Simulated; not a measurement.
Zinc-blende HgSe was calculated with PBE0-D3(BJ) (PAW).

Settings: plane-wave cutoff 460 eV, 8×8×8 k mesh, Fermi–Dirac smearing 0.01 eV, scalar-relativistic PAW data made under PBE.

Response to compression and expansion:

| V (Å³/atom) | P (GPa) | smallest gap on the k mesh (eV) |
|---|---|---|
| 26.733 | 3.63 | 0.440 |
| 27.436 | 1.79 | 0.391 |
| 28.140 | 0.19 | 0.343 |
| 28.984 | -1.43 | 0.286 |
| 29.547 | -2.35 | 0.000 |

The gap shrinks smoothly on expansion over the first four volumes, then jumps to zero at the last, which points to a different electronic solution there. Hybrid gaps this small can depend on the k mesh, and only one mesh was run. Real zinc-blende HgSe is a semimetal with inverted bands, so the gaps in the table shouldn't be read as those of the material.

Spin–orbit coupling is not included; it would split the top of the valence band and so narrow the open gaps in the table.

The program is an electronic-structure code.
